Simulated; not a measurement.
Reaction (isomerisation): `Cc1ccncc1` → `N#CC1C=CCC1`

Program: an electronic-structure code. Geometries: PBE0-D4/def2-TZVP. ΔE: electronic, gas phase. CCSD(T)/CBS adds triple-zeta CCSD(T) − MP2 to the extrapolated MP2 energy (def2 sets, frozen cores). Functionals use def2-TZVPP.

CCSD(T)/CBS gives +16.7 kcal/mol.

Question: Another level gave +21.4 kcal/mol. Which?
A. RPA@PBE/def2-TZVPP
B. LDA (SPW92)/def2-TZVPP
C. r2SCAN0/def2-TZVPP
D. CAM-B3LYP/def2-TZVPP

Answer: D. CAM-B3LYP 21.4, r2SCAN0 23.9, LDA (SPW92) 29.1, RPA@PBE/def2-TZVPP 13.1 kcal/mol.

Largest T1 diagnostic among the species: 0.012.

From r2SCAN to r2SCAN0 (25 % exact exchange), in def2-TZVPP and without D4, ΔE moves by −1.0 kcal/mol. At CCSD(T), def2-SVP lies −1.2 kcal/mol from the extrapolated value and def2-TZVPP −1.4 kcal/mol. Leaving LDA and LC-ωPBE aside and taking each functional with its dispersion term where it has one, the values, not all of them listed here, spread over 6.9 kcal/mol, from ωB97X-V to r2SCAN-D4. LDA lies +5.0 kcal/mol from PBE without D4.

CCSD(T)/CBS has its own doubt, a few kJ/mol and more with outer-core shells, so smaller differences from it don't rank the levels.

Wall times of runs on species here (14 atoms): LC-wPBE/def2-TZVPP single point (2 runs), 4.2 to 4.6 s each; PBE0-D4/def2-TZVP vibrational analysis (2 runs), 1.7 to 2.3 min each. They ran on one NVIDIA H100 GPU, with 2 threads of AMD EPYC 7R13. The hosts and some GPUs were shared with other jobs. The program was a development build.
